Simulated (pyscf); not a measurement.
## Concerted two-bond exchange: H₃C–CH₂–F + CH₃• → H₃C–CH•–CH₃ + HF

Gas phase, doublet surface, charge 0. Bonds broken: C2–F3, C2–H8. Bonds formed: C2–C9, F3–H8. Optimised with ωB97X-D3(BJ)/def2-SVP in PySCF.

Transition state (Å):

```xyz
12

C      0.7544    -0.7788     0.2192
C     -0.1717     0.1313     1.0013
F     -0.6098    -1.0284     2.2315
H      1.2694    -1.4390     0.9298
H      1.5087    -0.2256    -0.3612
H      0.1797    -1.4096    -0.4750
H      0.2487     0.7587     1.7917
H     -1.2536     0.1162     0.8241
C     -0.2418     1.6655    -0.1248
H     -0.5784     1.2883    -1.0979
H      0.7879     2.0428    -0.1360
H     -0.9524     2.3570     0.3424
```

One imaginary mode, 1046i cm⁻¹; descent along it reached the two sides named, in the forms told below.

```
bond   change  reactant side (Å)  saddle  product side
-----  ------  -----------------  ------  ------------
C2–F3  breaks              1.383   1.747           2.9
C2–H8  breaks              1.104   1.096         2.021
C2–C9   forms                3.5   1.904         1.495
F3–H8   forms              2.021   1.925         0.934
```

Electronic energies relative to the separated reactants (kcal/mol):

```json
[
 {"level": "ωB97X-D3(BJ)/def2-TZVP", "barrier": "42.2", "reaction energy": "-11.9", "reverse barrier": "54.1"},
 {"level": "PBE/def2-TZVP", "barrier": "32.7", "reaction energy": "-12.7", "reverse barrier": "45.5"},
 {"level": "r²SCAN/def2-TZVP", "barrier": "37.3", "reaction energy": "-11.3", "reverse barrier": "48.6"},
 {"level": "B3LYP-D3(BJ)/def2-TZVP", "barrier": "38.7", "reaction energy": "-11.3", "reverse barrier": "50.1"},
 {"level": "PBE0-D3(BJ)/def2-TZVP", "barrier": "39.4", "reaction energy": "-13.4", "reverse barrier": "52.8"},
 {"level": "M06-2X/def2-TZVP", "barrier": "44.2", "reaction energy": "-11.7", "reverse barrier": "55.9"},
 {"level": "ωB97M-D3(BJ)/def2-TZVP", "barrier": "42.1", "reaction energy": "-12.0", "reverse barrier": "54.1"},
 {"level": "HF/def2-TZVP", "barrier": "67.5", "reaction energy": "-6.1", "reverse barrier": "73.5"}
]
```

With ωB97M-D3(BJ)/def2-TZVP energies and thermal terms (ideal gas, 1 atm, RRHO with modes under 100 cm⁻¹ raised to 100, one conformer, R ln 2 for rigid chiral ones), in kcal/mol:

```json
[
 {"T (K)": "298", "ΔH‡": "43.2", "ΔG‡": "52.9", "ΔH": "-11.8", "ΔG": "-12.5"},
 {"T (K)": "600", "ΔH‡": "43.5", "ΔG‡": "62.6", "ΔH": "-11.4", "ΔG": "-13.4"},
 {"T (K)": "900", "ΔH‡": "44.0", "ΔG‡": "72.0", "ΔH": "-10.9", "ΔG": "-14.5"},
 {"T (K)": "1200", "ΔH‡": "44.5", "ΔG‡": "81.3", "ΔH": "-10.6", "ΔG": "-15.7"}
]
```

On the product side the descent ends in a complex (not fully relaxed), 5.6 kcal/mol under the separated species and 59.7 kcal/mol under the saddle at ωB97X-D3(BJ)/def2-TZVP. From the product side, H₂C=CH–CH₃ + H• + HF lies, by one bond made or cut, 13.3 kcal/mol under this saddle at ωB97M-D3(BJ). One saddle was located; it need not be the lowest between these sides.
